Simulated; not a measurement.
# Smallest direct gap on the k points sampled of wurtzite ZnO at several levels of theory

No measured gap is given here.

```
level (code)     value (eV)
---------------  ----------
LDA           0.72
BLYP          0.94
PBE           0.80
PBEsol        0.69
RPBE          0.90
r²SCAN        1.22
```

Computed values are for a static lattice.  Values are at the cell measured at 473 K. Cutoffs differ between the levels. The program's density-functional and Hartree–Fock values are scalar-relativistic unless marked +SOC, with PAW data made under PBE.

The program is a first-principles code.
